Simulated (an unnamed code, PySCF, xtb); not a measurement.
Acid–base and redox partners of c1ccsc1. Gas-phase values, no solvent. One relaxed conformer stands for each flexible species; it need not be the lowest. Strings in code marks are SMILES.

Quantity: proton affinity at 298 K, in kJ/mol. The restricted reference of `c1ccsc1`, `C1=CS[CH+]C1`, `C1=CSC[CH+]1` and `c1cc[sH+]c1` is unstable towards unrestricted orbitals. Enthalpy corrections at 298 K come from GFN2-xTB frequencies (xtb).

Level 1: frozen-core CCSD(T)/cc-pVTZ // B3LYP-D3(BJ)/def2-TZVP (unnamed code)
Level 2: PBE-D3(BJ)/def2-TZVP // B3LYP-D3(BJ)/def2-TZVP (PySCF)
Level 3: B3LYP/6-31G* // B3LYP-D3(BJ)/def2-TZVP (PySCF)
Level 4: PBE/6-31G* // B3LYP-D3(BJ)/def2-TZVP (PySCF)

| species | level 1 | level 2 | level 3 | level 4 |
|---|---|---|---|---|
| proton added at S4: `c1c[sH+]cc1` (not the most basic site) | 746.4 | 739.5 | [?] | 730.9 |
| proton added at C1: `C1S[CH+]CC=1` (not the most basic site) | [?] | 792.0 | 805.8 | 802.4 |
| proton added at C3: `C1=CSC[CH+]1` | 827.5 | 826.9 | 850.3 | [?] |

Question: What belongs in the gaps?

Answer: 
- proton added at S4: `c1c[sH+]cc1` (not the most basic site), level 3: 739.2
- proton added at C1: `C1S[CH+]CC=1` (not the most basic site), level 1: 793.8
- proton added at C3: `C1=CSC[CH+]1`, level 4: 843.7
